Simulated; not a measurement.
# One shape, several levels: CH2NO (SMILES C=N[O])

Aim: a comparison of 6 runs (U-r2SCAN/STO-3G, U-revPBE/STO-3G, UB2PLYP/STO-3G, UB3LYP/STO-3G, UCCSD(T)/STO-3G, FCI/STO-3G) of CH2NO. 

The results are computed with an electronic-structure code.

58 further runs of the same task are left out: 58 set aside as unsound or not needed.

## (1) The molecule

CH2NO has 5 atoms, charge 0, and is taken as a doublet. SMILES: `C=N[O]`. The H5–C1 distance was set to 2.152 Å, away from the relaxed value. At this shape a bond of the SMILES string is far longer than usual.

Bond lengths: C1–N2 1.249 Å, N2–O3 1.213 Å, C1–H4 1.088 Å. Angles: C1–N2–O3 141.9°, N2–C1–H4 123.2°.

## (2) A single-point energy at U-r2SCAN/STO-3G (run 1)

in.yaml

```yaml
crystal:
  periodic: [false, false, false]
  atoms:
    - {symbol: C, position_ang: [-0.082541, -0.733041, -0.324144]}
    - {symbol: "N", position_ang: [0.929779, -1.175871, 0.258516]}
    - {symbol: O, position_ang: [1.597649, -2.180761, 0.381626]}
    - {symbol: H, position_ang: [-0.695481, -1.333751, -0.992974]}
    - {symbol: H, position_ang: [-0.638170, 1.319140, 0.009570]}
basis:
  gaussian:
    orbitals: STO-3G
magnetization:
  spin_polarized: true
  initial_magnetization: 1
hamiltonian:
  xc: {name: r2SCAN}
accuracy: high
```

The run is started by

```sh
$ dft run in.yaml --threads 1 --pin off --max-ram 2610MiB --events-out events.jsonl --progress --plain --runs-dir runs
```

Standard output:

```text
Warning: RAYON_NUM_THREADS=1 ignored (pool sized by the plan → 1); use --threads N
Functional definition: r2SCAN
  name "r2SCAN"
  parameter k0 = 0.174
  parameter k1 = 0.065
  parameter a1 = 4.9479
  exchange = r2scan_x(k0 = k0, k1 = k1, a1 = a1)
  correlation = r2scan_c
293 factors; integrals over basis functions are off by at most 3.3e-8 eV
mean field evaluation 1: about -4532.8701 eV, gradient 1.7e1 eV
mean field evaluation 2: about -4510.3755 eV, gradient 4.7e1 eV
mean field evaluation 4: about -4535.0927 eV, gradient 5.6e0 eV
mean field evaluation 8: about -4535.8140 eV, gradient 4.3e-1 eV
mean field evaluation 16: about -4535.7394 eV, gradient 6.5e-4 eV
mean field evaluation 32: about -4535.1442 eV, gradient 1.9e0 eV
mean field -4535.73944367 eV, -166.6853501202 hartree, gradient 2.2e-8 eV, S^2 1.158804; 1 other end points of the search recorded, 0 dependent functions left out
reference -4535.73944437 eV, -166.6853501459 hartree; 12, 11 occupied and 5, 6 virtual orbitals, 293 factors
Total energy: -4535.73944437 eV, -166.6853501459 hartree
```

It took 5.4 s on 1 thread of Arm Neoverse V2, shared host; peak memory 0.2 GiB.

## (3) A single-point energy at U-revPBE/STO-3G (run 2)

run.yaml

```yaml
crystal:
  periodic: [false, false, false]
  atoms:
    - symbol: C
      position_ang: [-0.082541, -0.733041, -0.324144]
    - symbol: N
      position_ang: [0.929779, -1.175871, 0.258516]
    - symbol: O
      position_ang: [1.597649, -2.180761, 0.381626]
    - symbol: H
      position_ang: [-0.695481, -1.333751, -0.992974]
    - symbol: H
      position_ang: [-0.638170, 1.319140, 0.009570]
basis:
  gaussian:
    orbitals: STO-3G
magnetization:
  spin_polarized: true
  initial_magnetization: 1
hamiltonian:
  xc: {name: revPBE}
accuracy: high
```

The run is started by

```sh
$ dft run run.yaml --threads 1 --pin off --max-ram 2610MiB --events-out events.jsonl --progress --plain --runs-dir runs
```

Standard output:

```text
Warning: RAYON_NUM_THREADS=1 ignored (pool sized by the plan → 1); use --threads N
Functional definition: revPBE
  name "revPBE"
  parameter kappa = 1.245
  parameter beta = 0.06672455060314922
  exchange = pbe_x(kappa = kappa, mu = beta*pi^2/3)
  correlation = pbe_c(beta = beta)
293 factors; integrals over basis functions are off by at most 3.3e-8 eV
mean field evaluation 1: about -4533.6002 eV, gradient 1.9e1 eV
mean field evaluation 2: about -4502.7954 eV, gradient 5.4e1 eV
mean field evaluation 4: about -4535.8685 eV, gradient 9.1e0 eV
mean field evaluation 8: about -4537.0602 eV, gradient 4.5e-1 eV
mean field evaluation 16: about -4536.9843 eV, gradient 3.2e-4 eV
mean field -4536.98432134 eV, -166.7310985307 hartree, gradient 1.9e-8 eV, S^2 0.959709; 0 other end points of the search recorded, 0 dependent functions left out
reference -4536.98432336 eV, -166.7310986050 hartree; 12, 11 occupied and 5, 6 virtual orbitals, 293 factors
Total energy: -4536.98432336 eV, -166.7310986050 hartree
```

It took 1.4 s on 1 thread of Arm Neoverse V2, shared host; peak memory 0.12 GiB.

Runs 3 to 5 aren't shown in full; the table further down has their settings and results.

## (4) A single-point energy at FCI/STO-3G (run 6)

job.yaml

```yaml
crystal:
  periodic: [false, false, false]
  atoms:
    - symbol: C
      position_ang: [-0.082541, -0.733041, -0.324144]
    - symbol: "N"
      position_ang: [0.929779, -1.175871, 0.258516]
    - symbol: O
      position_ang: [1.597649, -2.180761, 0.381626]
    - symbol: H
      position_ang: [-0.695481, -1.333751, -0.992974]
    - symbol: H
      position_ang: [-0.638170, 1.319140, 0.009570]
basis:
  gaussian:
    orbitals: STO-3G
magnetization:
  spin_polarized: true
  initial_magnetization: 1
correlation:
  method: fci
  frozen_orbitals: {C: 1, H: 0, "N": 1, O: 1}
accuracy: high
```

The run is started by

```sh
$ dft run job.yaml --threads 1 --pin off --max-ram 2610MiB --events-out events.jsonl --progress --plain --runs-dir runs
```

Standard output, shortened:

```text
Warning: RAYON_NUM_THREADS=1 ignored (pool sized by the plan → 1); use --threads N
Functional definition: HF
  name "HF"
[...]
293 factors; integrals over basis functions are off by at most 3.3e-8 eV
[...]
mean field -4513.67135194 eV, -165.8743627075 hartree, gradient 2.2e-8 eV, S^2 1.965682; 7 other end points of the search recorded, 0 dependent functions left out
3 core orbitals not correlated: weight in the atoms' cores, before any rotation towards them, 1.000 or more for the frozen orbitals, at most 0.000 for the correlated occupied ones
reference -4509.53038670 eV, -165.7221850416 hartree; 9, 8 occupied and 5, 6 virtual orbitals, 293 factors
state -4518.86830163 eV, -166.0653470860 hartree
Total energy: -4518.86830163 eV, -166.0653470860 hartree
```

Run time: 85 s. Hardware: 1 thread of Arm Neoverse V2, shared host; peak memory 0.78 GiB.

## (5) The series

| run | level | frozen core orbitals | energy (Eh) | ⟨S²⟩ | wall time |
| --- | --- | --- | --- | --- | --- |
| 1 | U-r2SCAN/STO-3G | – | -166.685350 | 1.159 | 5.4 s |
| 2 | U-revPBE/STO-3G | – | -166.731099 | 0.960 | 1.4 s |
| 3 | UB2PLYP/STO-3G | 3 | -166.490401 | 1.519 | 4.8 s |
| 4 | UB3LYP/STO-3G | – | -166.729782 | 1.146 | 2.3 s |
| 5 | UCCSD(T)/STO-3G | 3 | -166.057083 | 1.966 | 0.36 s |
| 6 | FCI/STO-3G | 3 | -166.065347 | – | 85 s |

## (6) Summary of results

```
                                          quantity          value
                               run 6: total energy  -166.06535 Eh
run 6: correlation energy (3 core orbitals frozen)     -343.2 mEh
```

In words: Against full CI in this basis: UCCSD(T) +8.3 mEh. Totals of different functionals can't be ranked against each other. In runs 1, 2, 3, 4, 5, 6 the basis is minimal, so the values are rough. Spin contamination of the reference: run 5 ⟨S²⟩ = 1.97, run 6 ⟨S²⟩ = 1.97, run 3 ⟨S²⟩ = 1.52, run 1 ⟨S²⟩ = 1.16, run 4 ⟨S²⟩ = 1.15, run 2 ⟨S²⟩ = 0.96. Where it is this large, the reference is a mixture of spin states, and values that rest on it are in doubt. All runs together took 100 s, the longest 85 s.
